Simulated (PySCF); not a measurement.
Excitations are Tamm–Dancoff values on a coarser integration grid. The basis has no diffuse functions, so Rydberg states are missing or too high.

Z-matrix (Å, degrees):
```
C
C 1 1.3906
C 1 1.3931 2 122.58
H 1 1.0952 2 118.72 3 179.99
C 3 1.3963 1 125.06 4 -0.07
C 5 1.3872 3 122.36 1 -179.95
H 5 1.0951 6 118.96 3 -179.99
H 3 1.0976 1 117.48 4 179.98
H 2 1.0977 1 117.52 4 -179.99
H 6 1.0977 5 117.30 7 -179.99
C 2 1.3987 9 117.51 1 -179.99
C 11 1.3854 2 122.69 9 -0.04
H 11 1.0951 12 118.70 2 180.00
H 12 1.0980 11 116.27 13 -179.96
C 6 1.4012 10 117.29 5 -179.99
C 15 1.3808 6 121.16 10 0.00
N 16 1.3292 15 125.90 6 179.98
H 17 1.0111 16 121.30 15 -180.00
H 17 1.0132 18 117.29 16 -180.00
H 15 1.0949 16 119.55 17 -0.01
H 16 1.0955 17 115.04 18 0.01
C 12 1.4030 14 118.94 11 -179.99
C 22 1.3841 12 125.56 14 -0.03
N 23 1.3322 22 128.05 12 -0.02
H 24 1.0108 23 120.70 22 -180.00
H 24 1.0117 25 116.91 23 -180.00
H 22 1.0918 23 116.08 24 179.99
H 23 1.0943 24 114.14 25 -0.01
```
Charge +1, spin multiplicity 1.

Task: What is the computed S1 excitation (TDA), LUMO and total energy (PySCF with PBE0-D3(BJ)/def2-SVP)?

Result: 
The S1 excitation (TDA) is 3.18 eV. The LUMO is -5.87 eV. The total energy comes out as -14597.37 eV.
